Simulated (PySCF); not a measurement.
# doublet CH3BO+: levels of theory compared

We compute a comparison of 6 runs (UHF/3-21G, UB3LYP/6-31G*, UB2PLYP/def2-TZVP, UCAM-B3LYP/def2-TZVP, UM06-2X/def2-TZVP, USCS-MP2/def2-TZVP) of doublet CH3BO+. 

The results are computed with PySCF 2.14.0.

3 further runs of the same task are left out: 3 set aside as unsound or not needed. Runs told in other sessions of the task aren't counted.

### 1 The molecule

CH3BO+: 6 atoms, total charge +1, spin state doublet. As SMILES of the parent species, `[BH3-]C#[O+]`. The coordinates come from a GFN2-xTB relaxation. That shape belongs to the parent species and isn't relaxed for this state.

Bond lengths: B1–C2 1.473 Å, C2–O3 1.142 Å, B1–H4 1.186 Å, B1–H5 1.187 Å, B1–H6 1.188 Å. Angles: B1–C2–O3 178.8°, C2–B1–H4 107.2°, C2–B1–H5 106.3°, C2–B1–H6 105.3°, H4–B1–H5 112.5°, H4–B1–H6 112.5°, H5–B1–H6 112.4°.

### 2 The energy at UHF/3-21G (run 1)

File run.py:

```python
from pyscf import gto

system = gto.M(
    atom='''
B     -0.506106     0.747443    -0.364660
C      0.911113    -1.415707     0.664371
O      2.042888    -3.063681     1.478427
H     -2.685698     0.285745    -0.123172
H      0.099664     0.931937    -2.516340
H      0.138120     2.514243     0.861375
''',
    max_memory=1860,
    spin=1,
    basis='3-21g',
    charge=1,
    unit='bohr',
    verbose=3,
)

calc0 = system.UHF()
calc0.conv_tol = 1e-10
calc0.kernel()
if not calc0.converged:
    calc0 = calc0.newton().run(calc0.mo_coeff, calc0.mo_occ)

e_final = calc0.e_tot
print('E = %.10f Eh' % e_final)
```

Started as:

```sh
$ OMP_NUM_THREADS=1 python run.py
```

The log of the run:

```text
converged SCF energy = -137.9204600899  <S^2> = 0.81620201  2S+1 = 2.0651412
E = -137.9204600899 Eh
```

Wall time 0.72 s (1 thread of Arm Neoverse V2, shared host); peak memory 0.12 GiB.

### 3 A single-point energy at UB3LYP/6-31G(d) (spherical functions) (run 2)

File input.py:

```python
from pyscf import gto, dft

system = gto.Mole()
system.atom = '''
B     -0.506106     0.747443    -0.364660
C      0.911113    -1.415707     0.664371
O      2.042888    -3.063681     1.478427
H     -2.685698     0.285745    -0.123172
H      0.099664     0.931937    -2.516340
H      0.138120     2.514243     0.861375
'''
system.spin = 1
system.verbose = 3
system.charge = 1
system.unit = 'bohr'
system.max_memory = 1860
system.basis = '6-31g*'
system.build()

mf = dft.UKS(system)
mf.xc = 'b3lyp'
mf.grids.level = 5
mf.conv_tol = 1e-10
mf.kernel()
if not mf.converged:
    mf = mf.newton().run(mf.mo_coeff, mf.mo_occ)

etot = mf.e_tot
print(f'total energy: {etot:.8f} hartree')
```

Started as:

```sh
$ OMP_NUM_THREADS=1 python input.py
```

The log of the run:

```text
converged SCF energy = -139.517298225513  <S^2> = 0.75880449  2S+1 = 2.0087852
total energy: -139.51729823 hartree
```

It took 17 s on 1 thread of Arm Neoverse V2, shared host; peak memory 0.29 GiB.

### 4 A single-point energy at UB2PLYP/def2-TZVP (run 3)

File calc.py:

```python
from pyscf import gto, dft, mp

system = gto.Mole()
system.atom = '''
B     -0.267820     0.395530    -0.192970
C      0.482140    -0.749160     0.351570
O      1.081050    -1.621230     0.782350
H     -1.421210     0.151210    -0.065180
H      0.052740     0.493160    -1.331590
H      0.073090     1.330480     0.455820
'''
system.spin = 1
system.max_memory = 1860
system.charge = 1
system.verbose = 4
system.basis = 'def2-tzvp'
system.build()

mf = dft.UKS(system)
mf.xc = '0.53*HF + 0.47*B88, 0.73*LYP'
mf.conv_tol = 1e-10
mf.grids.level = 5
mf.kernel()
if not mf.converged:
    mf = mf.newton().run(mf.mo_coeff, mf.mo_occ)

pt = mp.MP2(mf, frozen=3).run()
e_tot = mf.e_tot + 0.27 * pt.e_corr
print('PT2 part  %.8f' % (0.27 * pt.e_corr))
print(f'total energy: {e_tot:.8f} hartree')
```

Started as:

```sh
$ OMP_NUM_THREADS=1 python calc.py
```

The log of the run:

```text
PySCF version 2.14.0

[... 56 lines left out ...]
WARN: beta  nocc = 10  HOMO -0.396059401759608 >= LUMO -0.395972502194671
[... 1 line left out ...]
WARN: HOMO -0.395972502194668 >= LUMO -0.395972502194671
[... 118 lines left out ...]
converged SCF energy = -139.299902804446  <S^2> = 0.76882384  2S+1 = 2.0187361
[... 1 line left out ...]
******** <class 'pyscf.mp.ump2.UMP2'> ********
nocc = (np.int64(8), np.int64(7)), nmo = (108, 108)
frozen orbitals 3
E(UMP2) = -139.888394750218  E_corr = -0.588491945771513
E(SCS-UMP2) = -139.880934818238  E_corr = -0.581032013792321
E_corr(same-spin) = -0.144413447461724
E_corr(oppo-spin) = -0.444078498309789
PT2 part  -0.15889283
total energy: -139.45879563 hartree
```

It took 68 s on 1 thread of Arm Neoverse V2, shared host; peak memory 0.59 GiB.

Runs 4 to 5 aren't shown in full; the table further down has their settings and results.

### 5 A single-point energy at USCS-MP2/def2-TZVP (run 6)

File job.py:

```python
from pyscf import gto, mp

molecule = gto.M(
    atom='''
B   -0.267820   0.395530  -0.192970
C    0.482140  -0.749160   0.351570
O    1.081050  -1.621230   0.782350
H   -1.421210   0.151210  -0.065180
H    0.052740   0.493160  -1.331590
H    0.073090   1.330480   0.455820
''',
    verbose=4,
    max_memory=1860,
    spin=1,
    basis='def2-tzvp',
    charge=1,
)

calc0 = molecule.UHF()
calc0.conv_tol = 1e-10
calc0.kernel()
if not calc0.converged:
    calc0 = calc0.newton().run(calc0.mo_coeff, calc0.mo_occ)

pt = mp.MP2(calc0, frozen=3).run()
e_tot = calc0.e_tot + 1.2 * pt.e_corr_os + pt.e_corr_ss / 3
print('E(%s) = %.9f' % ('SCS-MP2', e_tot))
```

Started as:

```sh
$ OMP_NUM_THREADS=1 python job.py
```

The log of the run:

```text
PySCF version 2.14.0

[... 40 lines left out ...]
WARN: beta  nocc = 10  HOMO -0.393164386384753 >= LUMO -0.393123081726315
[... 130 lines left out ...]
converged SCF energy = -138.767551683561  <S^2> = 0.79378946  2S+1 = 2.0433203
[... 1 line left out ...]
******** <class 'pyscf.mp.ump2.UMP2'> ********
nocc = (np.int64(8), np.int64(7)), nmo = (108, 108)
frozen orbitals 3
E(UMP2) = -139.233741425778  E_corr = -0.466189742216688
E(SCS-UMP2) = -139.229059258561  E_corr = -0.461507575000224
E_corr(same-spin) = -0.112984748838233
E_corr(oppo-spin) = -0.353204993378456
E(SCS-MP2) = -139.229059259
```

Run time: 8.4 s. Hardware: 1 thread of Arm Neoverse V2, shared host; peak memory 0.31 GiB.

### 6 Overview of the runs

```tsv
run	level	integration grid	frozen core orbitals	energy (Eh)	HOMO energy (eV)	LUMO energy (eV)	⟨S²⟩	wall time
1	UHF/3-21G	–	–	-137.920460	-20.38	-10.48	0.816	0.72 s
2	UB3LYP/6-31G* (spherical functions)	5	–	-139.517298	-16.96	-15.16	0.759	17 s
3	UB2PLYP/def2-TZVP	5	3	-139.458796	-18.32	-13.27	0.769	68 s
4	UCAM-B3LYP/def2-TZVP	5	–	-139.500611	-18.56	-13.64	0.761	1.8 min
5	UM06-2X/def2-TZVP	5	–	-139.502756	-18.37	-13.88	0.758	2.6 min
6	USCS-MP2/def2-TZVP	–	3	-139.229059	-20.37	-10.22	0.794	8.4 s
```

### 7 Results

```
                                                         quantity          value
                                              run 6: total energy  -139.22906 Eh
run 6: HOMO energy (Hartree–Fock orbitals) (highest over α and β)      -20.37 eV
 run 6: LUMO energy (Hartree–Fock orbitals) (lowest over α and β)      -10.22 eV
               run 6: correlation energy (3 core orbitals frozen)     -461.5 mEh
                         run 6: ⟨S²⟩ of the reference determinant          0.794
```

**Reading.** Totals of different functionals can't be ranked against each other. All runs together took 6 min, the longest 2.6 min.
